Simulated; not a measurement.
# Structure relaxation of NbCr

Computed with DFT PBE, scalar-relativistic, plane waves, PAW. Cutoff 420 eV, Γ-centred k mesh, Gaussian smearing, no spin polarisation in the final step.

The start puts NbCr on the tungsten carbide structure type (P-6m2, No. 187), with Nb in place of W, Cr in place of C, at a guessed volume.

```
Nb Cr
1.0
     3.08982    0.00000    0.00000
    -1.54491    2.67586    0.00000
     0.00000    0.00000    3.01365
Nb Cr
1 1
Direct
  0.00000 0.00000 0.00000
  0.66667 0.33333 0.50000
```

Steps on the 6×6×6 mesh (2 atoms). 10 of 12 steps are shown, and the free energy counts from the last. Trial steps that were taken back and renewals of the plane-wave basis can be among the rows.

```csv
step,ΔF (meV/atom),V (Å³/atom),P (GPa)
1,883.5,12.46,75.12
2,385.7,13.77,38.70
3,162.7,14.78,17.66
4,75.0,15.48,5.34
5,47.0,15.55,1.58
6,42.6,15.54,0.22
8,11.9,15.53,2.88
9,1.8,15.63,0.81
10,0.2,15.60,0.38
12,0.0,15.65,-0.05
```

A final relaxation ran on a 24×24×14 mesh. The relaxed crystal, P-6m2 (No. 187):

```cif
data_structure
_symmetry_space_group_name_H-M 'P-6m2'
_symmetry_Int_Tables_number 187
_cell_length_a 3.0421
_cell_length_b 3.0421
_cell_length_c 3.8905
_cell_angle_alpha 90.000
_cell_angle_beta 90.000
_cell_angle_gamma 120.000
_cell_volume 31.18
loop_
_atom_site_label
_atom_site_type_symbol
_atom_site_symmetry_multiplicity
_atom_site_Wyckoff_symbol
_atom_site_fract_x
_atom_site_fract_y
_atom_site_fract_z
_atom_site_occupancy
Nb1 Nb 1 a 0.00000 0.00000 0.00000 1
Cr1 Cr 1 f 0.66667 0.33333 0.50000 1
```

For NbCr, the volume per atom is 15.59 Å³, the density is 7.72 g/cm³ and the energy over the elements is 0.56 eV/atom. The gap on the 24×24×14 mesh is 0 eV (a metal).

The zero of energy is the elements' standard structures at the same level; no fitted shifts are applied.

The final run used a 24×24×14 mesh on its 2-atom cell and 0.10 eV smearing. The k mesh leaves about 4 meV/atom of noise in metals.

A structure relaxed within its symmetry needn't be a true minimum.

Cost: 3 runs of about 1.5 core-minutes in all, on Intel Xeon 6975P-C (Granite Rapids) (shared hosts).